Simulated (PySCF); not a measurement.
# C2 (SMILES [C]#[C]): HF/STO-3G

Aim: the vertical electron affinity of C2 at HF/STO-3G, from 2 runs. Input form: a Python script.

Program for the calculation: PySCF 2.14.0.

2 further runs of the same task are left out: 2 set aside as unsound or not needed.

## 1. Starting point

The species is C2 (2 atoms), meant as a singlet with charge 0. SMILES: `[C]#[C]`. The coordinates come from a GFN2-xTB relaxation.

Bond lengths: C1–C2 1.161 Å.

## 2. A single-point energy at HF/STO-3G

calc.py reads:

```python
from pyscf import gto, scf

system = gto.M(
    atom='''
C      0.000000     0.000000     0.000000
C      0.000000     0.000000     2.193518
''',
    spin=0,
    verbose=3,
    max_memory=1860,
    unit='bohr',
    basis='sto-3g',
)

calc0 = scf.RHF(system)
calc0.conv_tol = 1e-10
calc0.kernel()
if not calc0.converged:
    calc0 = calc0.newton().run(calc0.mo_coeff, calc0.mo_occ)

e_tot = calc0.e_tot
print('Final energy', e_tot)
```

Started as:

```console
$ OMP_NUM_THREADS=1 python calc.py
```

What it wrote:

```text
converged SCF energy = -74.4101188474342
Final energy -74.41011884743416
```

Run time: 0.46 s. Hardware: 1 thread of Arm Neoverse V2, shared host; peak memory 0.099 GiB.

## 3. The doublet anion

calc.py reads:

```python
from pyscf import gto

mol = gto.M(
    atom='''
C    0.000000   0.000000   0.000000
C    0.000000   0.000000   1.160760
''',
    spin=1,
    basis='sto-3g',
    max_memory=1860,
    charge=-1,
    verbose=3,
)

calc0 = mol.UHF()
calc0.conv_tol = 1e-10
calc0.kernel()
if not calc0.converged:
    calc0 = calc0.newton().run(calc0.mo_coeff, calc0.mo_occ)

e_tot = calc0.e_tot
print('E(%s) = %.9f' % ('HF', e_tot))
```

Started as:

```console
$ OMP_NUM_THREADS=1 python calc.py
```

What it wrote:

```text
converged SCF energy = -74.3930973600251  <S^2> = 0.75664777  2S+1 = 2.0066368
E(HF) = -74.393097360
```

It took 0.56 s on 1 thread of Arm Neoverse V2, shared host; peak memory 0.12 GiB.

## 4. Summary of results

At HF/STO-3G:

| quantity | value |
| --- | --- |
| singlet C2: total energy | -74.41012 Eh |
| singlet C2: dipole moment | 0.00 D |
| singlet C2: HOMO energy | -11.01 eV |
| singlet C2: LUMO energy | 0.64 eV |
| singlet C2: HOMO–LUMO gap | 11.65 eV |
| doublet anion: total energy | -74.39310 Eh |
| doublet anion: HOMO energy (highest over α and β) | 2.11 eV |
| doublet anion: LUMO energy (lowest over α and β) | 15.29 eV |
| doublet anion: ⟨S²⟩ | 0.757 |
| vertical electron affinity (to the doublet anion) | -0.463 eV |

In words: The anion lies 0.46 eV (10.7 kcal/mol) above the neutral: the electron isn't bound at this level, and such a value depends on the basis. Without diffuse functions anions come out too high. Hartree–Fock misses the correlation that binds many anions. In a minimal basis such a difference can be off by several eV, whatever the method. The HOMO (doublet anion) lies at positive energy, 2.11 eV: the electron is unbound at this level or held by a compact basis; values depend on the basis.
